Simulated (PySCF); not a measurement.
Compound: C3H5N3.
Atom-mapped SMILES: `[CH3:1][c:2]1[cH:3][n:4][n:5][nH:6]1` (hydrogens: H7, H8, H9 on C1; H10 on C3; H11 on N6)

Computed with PySCF at PBE0/pcSseg-1 and wB97X-D/def2-SVPD, non-relativistic, on one gas-phase PBE0-D3(BJ)/def2-SVP geometry that isn't relaxed in the solvent. The solvent is an IEF-PCM continuum (Bondi radii, 1.10 Å for H, scaled by 1.2). The model holds no explicit solvent molecules, cavitation or dispersion.

Gas phase at PBE0/pcSseg-1: HOMO -7.39 eV, LUMO 0.02 eV, dipole 5.08 D.

What does the continuum do to the energy, the frontier levels and the dipole at PBE0/pcSseg-1 in chloroform and tetrahydrofuran?

```json
{"solvent": "chloroform", "ε": "4.711", "E(solvent) − E(gas) (kcal/mol)": "-7.88", "polarisation term (kcal/mol)": "-9.25", "distortion of the solute (kcal/mol)": "1.37", "HOMO (eV)": "-7.40", "LUMO (eV)": "-0.01", "dipole (D)": "6.23"}
{"solvent": "tetrahydrofuran", "ε": "7.426", "E(solvent) − E(gas) (kcal/mol)": "-9.09", "polarisation term (kcal/mol)": "-10.93", "distortion of the solute (kcal/mol)": "1.84", "HOMO (eV)": "-7.41", "LUMO (eV)": "-0.02", "dipole (D)": "6.41"}
```

Polarisation term: ½ Σ q·V over the induced surface charges. Distortion: the rise of the solute's own energy as its density leaves the gas-phase optimum. From chloroform to tetrahydrofuran the lowering changes by a factor 1.15, Onsager's factor (ε − 1)/(2ε + 1) by 1.14 and ε itself by 1.6.

Which radius a makes the point-dipole formula ΔE = −[(ε − 1)/(2ε + 1)]·μ²/a³ give the value in tetrahydrofuran, with the gas-phase dipole?

μ = 1.999 au and |ΔE| = 0.01449 Eh give a = 2.55 Å; the farthest nucleus lies 2.27 Å from the centroid of the nuclei. The formula assumes a rigid point dipole at the centre of a sphere.

Which Hirshfeld charges (PBE0/pcSseg-1) respond most in chloroform (means over atoms taken as equivalent)?

| atoms | environment | gas (e) | solvent (e) | change |
| --- | --- | --- | --- | --- |
| N4 | pyridine-type nitrogen | -0.147 | -0.184 | -0.037 |
| N5 | pyridine-type nitrogen | -0.090 | -0.120 | -0.030 |
| H11 | N–H hydrogen | +0.163 | +0.181 | +0.018 |
| N6 | pyrrole-type nitrogen | -0.020 | -0.008 | +0.012 |
| C2 | substituted aromatic carbon | +0.032 | +0.044 | +0.012 |
| H7/H8/H9 | methyl hydrogen | +0.055 | +0.061 | +0.006 |

Which Mayer bond orders change most in chloroform?

```tsv
bond	length (Å)	gas	solvent	change
N4–N5	1.288	1.493	1.468	-0.025
N6–C2	1.355	1.076	1.098	+0.022
N5–N6	1.333	1.184	1.204	+0.020
C3–N4	1.357	1.359	1.368	+0.009
N6–H11	1.013	0.938	0.929	-0.009
C1–C2	1.485	1.069	1.075	+0.006
C2–C3	1.380	1.447	1.441	-0.006
C1–H8	1.101	0.940	0.935	-0.005
```

How do the nuclear quadrupole coupling constants eQVzz/h respond in chloroform?

| nucleus | Q (barn) | gas (MHz) | solvent (MHz) | η gas | η solvent |
| --- | --- | --- | --- | --- | --- |
| 14N at N4 | 0.02044 | -5.36 | -5.18 | 0.04 | 0.07 |
| 14N at N5 | 0.02044 | -4.89 | -4.69 | 0.67 | 0.72 |
| 14N at N6 | 0.02044 | -3.08 | -2.80 | 0.33 | 0.51 |

Gas phase at wB97X-D/def2-SVPD: HOMO -9.25 eV, LUMO 1.71 eV, dipole 5.12 D.

What does the continuum do to the energy, the frontier levels and the dipole at wB97X-D/def2-SVPD in chloroform?

```json
{"solvent": "chloroform", "ε": "4.711", "E(solvent) − E(gas) (kcal/mol)": "-8.04", "polarisation term (kcal/mol)": "-9.62", "distortion of the solute (kcal/mol)": "1.58", "HOMO (eV)": "-9.26", "LUMO (eV)": "1.69", "dipole (D)": "6.39"}
```

How does the static polarisability (wB97X-D/def2-SVPD, frozen core, with the continuum's full static response) change?

| medium | isotropic (au) | principal values (au) | ⟨r²⟩ of the electrons (bohr²) |
| --- | --- | --- | --- |
| gas | 54.6 | 38.2, 58.5, 67.2 | 482.3 |
| chloroform | 67.6 | 46.7, 73.3, 82.8 | 482.5 |

The isotropic value in chloroform is 1.24 times the gas-phase one; no cavity-field correction is applied. ⟨r²⟩ is taken about the centre of nuclear charge.

Hardware: an Arm Neoverse V1 with one thread (shared host). Cost: 9.2 s of wall time, 0.67 GiB resident at most. This is the whole shielding run at PBE0/pcSseg-1 in tetrahydrofuran, SCF included.

The pairwise dispersion term of wB97X-D wasn't added to the energies; at a given geometry it leaves orbitals and properties as they are.
